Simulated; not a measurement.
One start relaxed at several levels (unnamed code in def2-TZVP; correlated levels with the program's default frozen cores; PBE unrestricted, r2SCAN unrestricted, B3LYP (VWN5) unrestricted, PBE0 unrestricted, CCSD(T) unrestricted): NaCl, multiplicity 1.

```xyz
2

Na    -0.6843    -0.6261    -0.6670
Cl     0.6843     0.6261     0.6670
```
Charge 0, spin multiplicity 1.

CCSD(T) started from a stationary point reached with PBE0/def2-TZVP. Bonds are judged by distance (1.2 times the sum of covalent radii, 1.32 for bridging hydrogen, 1.5 where pieces are held stiffly; atoms across a flat four-ring of two O, N, S or halogen bridges, and doubly bridged s-block atoms, are not joined).

| level | first stationary point | lowering from it (kcal/mol) | final structure | point group | Cl–Na bonds (Å) | lowest mode (cm⁻¹) | rough cost (core-s, shared machine) |
|---|---|---|---|---|---|---|---|
| PBE | minimum | 0.0 | same bonds | C∞v | 2.367 | 356 | 20 |
| r2SCAN | minimum | 0.0 | same bonds | C∞v | 2.365 | 364 | 30 |
| B3LYP (VWN5) | minimum | 0.0 | same bonds | C∞v | 2.364 | 361 | 20 |
| PBE0 | minimum | 0.0 | same bonds | C∞v | 2.358 | 364 | 20 |
| CCSD(T) | minimum | 0.0 | same bonds | C∞v | 2.361 | 363 | 300 (from a pre-relaxed start) |

No other multiplicity that converged ends lower.
PBE, r2SCAN, B3LYP (VWN5), PBE0: At the end point <S²> = 0.00.
CCSD(T): At the end point <S²> of the reference = 0.00.
CCSD(T): Frozen core orbitals: 6, fewer than the noble-gas cores hold.
